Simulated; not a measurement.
GaH$_{4}$⁺, triplet along the scale of all distances

Starting geometry (PBE0/def2-TZVP stationary point for this spin, not checked as a minimum):

```tsv
atom	x (Å)	y (Å)	z (Å)
Ga	0.0000	0.0000	0.0000
H	0.6525	0.6641	1.3539
H	-0.6625	-0.6541	1.3539
H	-0.6541	0.6525	-1.3587
H	0.6641	-0.6625	-1.3490
```

From there all distances are scaled together; atoms are numbered as listed. Energies are in eV, counted from the starting geometry at the same level.

Basis cc-pVDZ. Only valence electrons are correlated (noble-gas cores and the filled d shells of p-block atoms frozen). Prefix R: restricted or restricted open-shell reference. Active spaces: valence = (6e, 8o) chosen from the atoms' valence shells. No spin–orbit coupling is included, and no scalar relativity.

Coupled cluster chose its determinant by trial CCSD, here up to 0.94 eV above the lowest Hartree–Fock solution of its kind. Runs in a small pair space aren't shown, since their orbitals change along the scan. A value is left out where its run failed or describes another state than the reference as far as symmetry and spin tell, or, spin-broken singlets apart, can't be checked.

Full CI is exact within this basis and frozen core; it isn't the basis-set limit.

```json
{"scale of all distances": "0.892", "full CI": "1.076", "error BCCD(T)": "-0.006", "error RCCSDT": "-0.001", "error RCCSDT(Q)": "0.000", "error CASSCF (valence space)": "0.114", "error MRCISD (valence space)": "-0.006", "error MRCISD+Q (valence space)": "-0.010"}
{"scale of all distances": "1.000", "full CI": "0.000", "error BCCD(T)": "0.000", "error RCCSDT": "0.000", "error RCCSDT(Q)": "0.000", "error CASSCF (valence space)": "0.000", "error MRCISD (valence space)": "0.000", "error MRCISD+Q (valence space)": "0.000"}
{"scale of all distances": "1.098", "full CI": "0.236", "error BCCD(T)": "0.009", "error RCCSDT": "0.000", "error RCCSDT(Q)": "-0.001", "error CASSCF (valence space)": "-0.131", "error MRCISD (valence space)": "0.002", "error MRCISD+Q (valence space)": "0.006"}
{"scale of all distances": "1.289", "full CI": "1.820", "error BCCD(T)": "0.044", "error RCCSDT": "-0.001", "error RCCSDT(Q)": "-0.002", "error CASSCF (valence space)": "-0.438", "error MRCISD (valence space)": "0.000", "error MRCISD+Q (valence space)": "0.015"}
{"scale of all distances": "1.492", "full CI": "3.091", "error BCCD(T)": "-0.106*", "error RCCSDT": "-0.081*", "error RCCSDT(Q)": "0.009*", "error CASSCF (valence space)": "-0.812", "error MRCISD (valence space)": "-0.008", "error MRCISD+Q (valence space)": "0.018"}
{"scale of all distances": "1.779", "full CI": "–", "error BCCD(T)": "–", "error RCCSDT": "–", "error RCCSDT(Q)": "–", "error CASSCF (valence space)": "–", "error MRCISD (valence space)": "–", "error MRCISD+Q (valence space)": "–"}
{"scale of all distances": "2.039", "full CI": "3.453", "error BCCD(T)": "-0.027*", "error RCCSDT": "-0.001*", "error RCCSDT(Q)": "-0.001*", "error CASSCF (valence space)": "-1.140", "error MRCISD (valence space)": "-0.029", "error MRCISD+Q (valence space)": "0.001"}
{"scale of all distances": "2.390", "full CI": "3.483", "error BCCD(T)": "-0.025*", "error RCCSDT": "-0.002*", "error RCCSDT(Q)": "-0.001*", "error CASSCF (valence space)": "-1.166", "error MRCISD (valence space)": "-0.031", "error MRCISD+Q (valence space)": "-0.001"}
```

An asterisk marks runs whose energy the program itself flagged as in doubt.

Errors are those of relative energies. In total energy the starting point itself misses full CI by: BCCD(T) 0.022, RCCSDT 0.002, RCCSDT(Q) 0.001, CASSCF (valence space) 1.213, MRCISD (valence space) 0.032, MRCISD+Q (valence space) 0.002 eV.

Spread of the error over the points with a reference, to 2.390 (largest less smallest): RCCSDT(Q) 0.011, MRCISD+Q (valence space) 0.028, MRCISD (valence space) 0.032, RCCSDT 0.082, BCCD(T) 0.149, CASSCF (valence space) 1.280 eV.

Going outwards, the relative energy of BCCD(T) first misses by more than 0.043 eV (1 kcal/mol) at 1.289.

Going outwards, the relative energy of RCCSDT first misses by more than 0.043 eV (1 kcal/mol) at 1.492.

MRCISD+Q (valence space) stays parallel to the reference within 0.028 eV over the points shown. CASSCF lacks dynamic correlation, of which the bound molecule has more, so its curve rises 1.166 eV too little out to 2.390.

Timing: 169 timed runs behind this (inputs of 5 atoms; 1 unconverged or failed) lasted 0.72 s to 4.8 min of wall time each (median 7 s), on one thread of Arm Neoverse N1. Of these: PBE0/cc-pVDZ (8 runs), 2.4 to 11 s each; PBE/cc-pVDZ (8 runs), 1.6 to 16 s each; BCCD(T)/cc-pVDZ (8 runs), 1.5 to 21 s each; CCSD(T)/cc-pVDZ (16 runs), 2.2 to 23 s each; CCSDT(Q)/cc-pVDZ (15 runs), 7 to 53 s each. Launch command: `dft run in.yaml --threads 1 --pin off --events-out ev --progress --plain --max-ram 2393MiB`. This isn't a like-for-like benchmark. The hosts were shared with other jobs. The program was a development build.
